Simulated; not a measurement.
Input (RI-MP2/aug-cc-pV(T+d)Z): A basis named .json is the Basis Set Exchange file of that set.

Input:
```yaml
crystal:
  periodic: [false, false, false]
  atoms:
    - {symbol: Cl, position_ang: [-0.00000000, -0.00000000, -0.95498874]}
    - {symbol: Cl, position_ang: [0.00000000, 0.00000000, 0.95498874]}
basis:
  gaussian:
    orbitals: aug-cc-pV_T+d_Z.json
    fitting: {mean_field: def2-universal-jkfit, correlation: aug-cc-pVTZ-RIFIT.json}
total_charge: 1
magnetization: {spin_polarized: true, initial_magnetization: 1}
correlation: {method: mp2, electrons: outside_noble_gas}
```

Output:

```
Functional definition: HF
integrals: 0.03 GiB planned
256 factors; integrals over basis functions are off by at most 1.4e0 eV
294 factors; integrals over basis functions are off by at most 7.7e-1 eV
mean field: 0.18 GiB planned
mean field evaluation 1: about -24995.9972 eV, gradient 7.9e0 eV
mean field evaluation 2: about -24996.3770 eV, gradient 2.8e0 eV
mean field evaluation 4: about -24996.4502 eV, gradient 3.5e-1 eV
mean field evaluation 8: about -24995.5605 eV, gradient 9.6e0 eV
mean field evaluation 16: about -24996.4501 eV, gradient 1.2e-1 eV
mean field -24996.45182356 eV, -918.6026613122 hartree, gradient 1.1e-6 eV, S^2 0.776537; 4 other end points of the search recorded, 0 dependent functions left out
10 core orbitals not correlated
reference -24996.45182356 eV, -918.6026613122 hartree; 7, 6 occupied and 93, 94 virtual orbitals, 294 factors
second order -10.00129651 eV of doubles, -0.00000000 eV of singles
Total energy: -25006.45312007 eV, -918.9702021800 hartree
```
